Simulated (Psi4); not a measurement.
# C2HF2 (SMILES F/[C]=C\F): UHF/6-311++G(3df,3pd) (density fitting, sweep point 9)

Aim: the vertical ionisation energy of C2HF2 at UHF/6-311++G(3df,3pd) (density fitting, sweep point 9), from 2 runs. Input form: a Python script.

Program for the calculation: Psi4 1.11.

## (1) The molecule

The species is C2HF2 (5 atoms), meant as a doublet with charge 0. As SMILES, `F/[C]=C\F`. The shape is that of a PBE0-D4/def2-TZVP optimisation.

Bond lengths: F1–C2 1.295 Å, C2–C3 1.313 Å, C3–F4 1.341 Å, C3–H5 1.080 Å. Angles: F1–C2–C3 131.7°, C2–C3–F4 122.5°, C2–C3–H5 122.5°, F4–C3–H5 115.0°.

## (2) A single-point energy at UHF/6-311++G(3df,3pd) (density fitting, sweep point 9)

calc.py reads:

```python
import psi4

psi4.set_memory(1600000000)
psi4.set_num_threads(1)
psi4.core.set_output_file('output.dat', False)

geom = psi4.geometry("""
0 2
F     -1.049400     0.476000    -1.486200
C     -0.104000    -0.180300    -0.893200
C      0.314100    -0.175100     0.351300
F     -0.242000     0.599600     1.294700
H      1.131100    -0.793900     0.692000
symmetry c1
""")

psi4.set_options(dict(basis='6-311++G(3df,3pd)', reference='uhf', puream=True, scf_type='df', maxiter=150))

energy_value = psi4.energy("scf", molecule=geom)
print('E =', round(energy_value, 9))
```

Command:

```sh
$ python calc.py
```

output.dat:

```text
[...]
  Running in c1 symmetry.
[...]
  Nuclear repulsion =  105.172287960064480
[...]
  Multiplicity = 2
[...]
  Nalpha       = 16
  Nbeta        = 15
[...]
    Number of basis functions: 174
[...]
   @DF-UHF iter   1:  -275.10206633326987   -7.39415e-01   1.99492e-03 DIIS/ADIIS
[...]
   @DF-UHF iter  13:  -275.17807499517988   -2.51295e-07   7.11287e-07 DIIS
[...]
   @S^2 Observed:                9.363320053E-01
[...]
    Orbital Energies [Eh]
    ---------------------
    Alpha Occupied:
       1A    -26.363508     2A    -26.328032     3A    -11.368446
       4A    -11.332177     5A     -1.694656     6A     -1.642618
       7A     -1.085734     8A     -0.876527     9A     -0.795985
      10A     -0.773321    11A     -0.759247    12A     -0.725267
      13A     -0.693840    14A     -0.610121    15A     -0.495371
      16A     -0.421047
    Alpha Virtual:
      17A      0.044047    18A      0.084485    19A      0.094788
      20A      0.107492    21A      0.125016    22A      0.131980
      23A      0.142396    24A      0.166805    25A      0.197903
[...]
  @DF-UHF Final Energy:  -275.17807499517988
   => Energetics <=
    Nuclear Repulsion Energy =            105.1722879600644802
    One-Electron Energy =                -589.5045004212660160
    Two-Electron Energy =                 209.1541374660216661
    Total Energy =                       -275.1780749951798839
  UHF NO Occupations:
  HONO-2 :   14  A 1.9979818
  HONO-1 :   15  A 1.9068500
[...]
 Multipole Moments:
 ------------------------------------------------------------------------------------
     Multipole            Electronic (a.u.)      Nuclear  (a.u.)        Total (a.u.)
 ------------------------------------------------------------------------------------
 L = 1.  Multiply by 2.5417464519 to convert [e a0] to [Debye]
 Dipole X            :         -1.4535456            1.9641372            0.5105916
 Dipole Y            :          1.0587059           -1.5273652           -0.4686592
 Dipole Z            :         -0.7465756            0.6871026           -0.0594730
 Magnitude           :                                                    0.6956165
[...]
```

On the terminal:

```text
E = -275.178074995
```

Run time: 2.4 s. Hardware: 1 thread of Intel Xeon 6975P-C (Granite Rapids), shared host; peak memory 0.3 GiB.

## (3) The singlet cation

job.py reads:

```python
import psi4

psi4.set_memory(1600000000)
psi4.set_num_threads(1)
psi4.core.set_output_file('output.dat', False)

m = psi4.geometry("""
1 1
F     -1.049400     0.476000    -1.486200
C     -0.104000    -0.180300    -0.893200
C      0.314100    -0.175100     0.351300
F     -0.242000     0.599600     1.294700
H      1.131100    -0.793900     0.692000
symmetry c1
""")

psi4.set_options({
    'basis': '6-311++G(3df,3pd)',
    'puream': True,
    'scf_type': 'df',
})

E, wfn = psi4.energy('hf', return_wfn=True)
print('E =', round(E, 9))
```

Command:

```sh
$ python job.py
```

output.dat:

```text
[...]
  Running in c1 symmetry.
[...]
  Nuclear repulsion =  105.172287960064480
[...]
  Multiplicity = 1
[...]
  Nalpha       = 15
  Nbeta        = 15
[...]
    Number of basis functions: 174
[...]
   @DF-RHF iter   1:  -274.63026276337069   -2.67611e-01   2.60789e-03 ADIIS/DIIS
[...]
   @DF-RHF iter  10:  -274.75486881721241   -5.49484e-08   2.71108e-07 DIIS
[...]
    Orbital Energies [Eh]
    ---------------------
    Doubly Occupied:
       1A    -26.706116     2A    -26.612081     3A    -11.765044
       4A    -11.680209     5A     -2.003702     6A     -1.912388
       7A     -1.389368     8A     -1.167167     9A     -1.070771
      10A     -1.064852    11A     -1.038930    12A     -0.994646
      13A     -0.971028    14A     -0.887022    15A     -0.726716
[...]
  @DF-RHF Final Energy:  -274.75486881721241
   => Energetics <=
    Nuclear Repulsion Energy =            105.1722879600644802
    One-Electron Energy =                -579.8742361793974851
    Two-Electron Energy =                 199.9470794021206075
    Total Energy =                       -274.7548688172124116
[...]
 Multipole Moments:
 ------------------------------------------------------------------------------------
     Multipole            Electronic (a.u.)      Nuclear  (a.u.)        Total (a.u.)
 ------------------------------------------------------------------------------------
 L = 1.  Multiply by 2.5417464519 to convert [e a0] to [Debye]
 Dipole X            :         -0.8735677            1.9641372            1.0905696
 Dipole Y            :          0.3432572           -1.5273652           -1.1841080
 Dipole Z            :         -1.4229227            0.6871026           -0.7358202
 Magnitude           :                                                    1.7699957
[...]
```

On the terminal:

```text
E = -274.754868817
```

It took 1.9 s on 1 thread of Intel Xeon 6975P-C (Granite Rapids), shared host; peak memory 0.31 GiB.

## (4) What came out

At UHF/6-311++G(3df,3pd) (density fitting, sweep point 9):

| quantity | value |
| --- | --- |
| doublet C2HF2: total energy | -275.17807 Eh |
| doublet C2HF2: dipole moment | 1.77 D |
| doublet C2HF2: HOMO energy (highest over α and β) | -11.05 eV |
| doublet C2HF2: LUMO energy (lowest over α and β) | 1.00 eV |
| doublet C2HF2: ⟨S²⟩ | 0.936 |
| singlet cation: total energy | -274.75487 Eh |
| singlet cation: HOMO energy | -19.77 eV |
| singlet cation: LUMO energy | -9.34 eV |
| singlet cation: HOMO–LUMO gap | 10.43 eV |
| vertical ionisation energy (to the singlet cation) | 11.516 eV |

The vertical ionisation energy comes to 11.52 eV (1111 kJ/mol). Only the singlet of the ionised species was computed; a triplet could lie lower. ⟨S²⟩ (doublet C2HF2) is 0.94 where a pure doublet has 0.75: the reference is spin-contaminated.
